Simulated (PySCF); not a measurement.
Species: vinyl formate, C3H4O2.
SMILES with atom numbers: `[CH2:1]=[CH:2][O:3][CH:4]=[O:5]`

The computed photoelectron lines, unassigned: C 1s: 290.66 (area 1), 292.64 (area 1), 294.86 (area 1) eV; O 1s: 538.24 (area 1), 540.32 (area 1) eV.

Level of theory: delta-SCF UKS SCAN, pcX-2 on the ionised atom, pcseg-1 elsewhere, spin-free X2C in PySCF. One conformer (not necessarily the lowest) at the GFN2-xTB geometry, without solvent, vibrations or thermal averaging.

(1) Assign the C 1s lines to atoms.

(2) Which oxygen gives which O 1s line?

Results:

(1) 290.66 eV: C1 (terminal =CH2 carbon); 292.64 eV: C2 (vinylic carbon bearing oxygen); 294.86 eV: C4 (ester carbonyl carbon). Lowest listed C 1s: C1, bonded to C (double bond) and 2 H. Highest, 4.20 eV above it: C4, bonded to O (double bond), O and H. The widest gap between neighbouring values is 2.22 eV, between 292.64 and 294.86 eV.

(2) 538.24 eV: O5 (ester carbonyl oxygen); 540.32 eV: O3 (ester single-bonded oxygen). Lowest listed O 1s: O5, bonded to C (double bond). Highest, 2.08 eV above it: O3, bonded to 2 C. Summing the Pauling electronegativity differences to the bonded atoms, each weighted by its formal bond order, gives -1.78 for the lowest site and -1.78 for the highest; the sum is the same at every site.

Bonded neighbours of each site: C1: C (double bond) and 2 H; C2: O, C (double bond) and H; O3: 2 C; C4: O (double bond), O and H; O5: C (double bond).

Task: Which photon energy gives electrons from O 1s of O5 a kinetic energy of 50 eV, and what is their de Broglie wavelength?

Result: hν = 538.24 + 50 = 588.24 eV, recoil neglected; λ = 12.264 Å/√(E/eV) = 1.73 Å.

The unrestricted hole states depart most from a pure doublet (⟨S²⟩ = 0.75; over 0.85 named) for C 1s of C4 (0.86), which makes this value less certain.

Shape of the structure used: `[CH2:1]=[CH:2][O:3][CH:4]=[O:5]`: C1–C2–O3–C4 180°, C2–O3–C4–O5 0°.

The PySCF run behind this (9 atoms in its input) needed 23 s on one thread (processor not recorded).
